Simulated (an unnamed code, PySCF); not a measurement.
Complex: HF (SMILES F) (first 2 atoms) with CH4 (SMILES C); geometry from B3LYP-D3(BJ)/def2-TZVP, rigid monomers moved along the line of their centres of mass till H2···C3 is 2.64 Å.
(charge 0, multiplicity 1):
```csv
atom,x (Å),y (Å),z (Å)
F,-0.3093,-0.0240,-0.3173
H,-0.2490,-0.0113,0.6076
C,-0.0125,-0.0331,3.2338
H,-0.2158,0.9832,2.8940
H,0.0649,-0.0265,4.3195
H,-0.8274,-0.6989,2.9469
H,0.9304,-0.3894,2.8179
```

Quantity: the interaction energy.

Interaction energies are E(AB) − E(A) − E(B) at the monomers' geometry in the complex; basis-set methods are counterpoise corrected.

Cores are frozen in the correlated methods. CBS: X⁻³ extrapolation of the correlation energy, Hartree–Fock from the larger set.

Programs: unnamed code; PySCF for the dispersion terms. Each number belongs to the level named beside it.

Costs are ratios of core time to PBE/def2-TZVPPD (roughly 4 s), for whole runs (searches for the state included, and forces where a run took them) on one shared machine, so rough; each difference counts from -61.2 meV (CCSD(T)/CBS(aug-cc-pVDZ, aug-cc-pVTZ), a level with limits of its own).

A star marks coupled-cluster runs past 200 virtual orbitals, where the program's memory plan changes under this machine's limit, so their costs aren't comparable with smaller runs.

| level | basis functions | cost | difference (meV) |
|---|---|---|---|
| PBE/def2-TZVPPD | 162 | ×1 | 3.0 |
| PBE-D3(BJ)/def2-TZVPPD | 162 | ×1 | -13.9 |
| B3LYP/def2-TZVPPD | 162 | ×1 | 24.0 |
| B3LYP-D3(BJ)/def2-TZVPPD | 162 | ×1 | -1.7 |
| PBE0/def2-TZVPPD | 162 | ×1 | 7.4 |
| PBE0-D3(BJ)/def2-TZVPPD | 162 | ×1 | -7.4 |
| r2SCAN/def2-TZVPPD | 162 | ×1 | -3.8 |
| r2SCAN-D3(BJ)/def2-TZVPPD | 162 | ×1 | -9.6 |
| wB97M-V/def2-TZVPPD | 162 | ×3 | 2.7 |
| wB97X-V/def2-TZVPPD | 162 | ×3 | 0.4 |
| CCSD(T)/aug-cc-pVDZ | 91 | ×3 | 15.0 |
| CCSD(T)/aug-cc-pVTZ | 207 | ×40* | 3.5 |
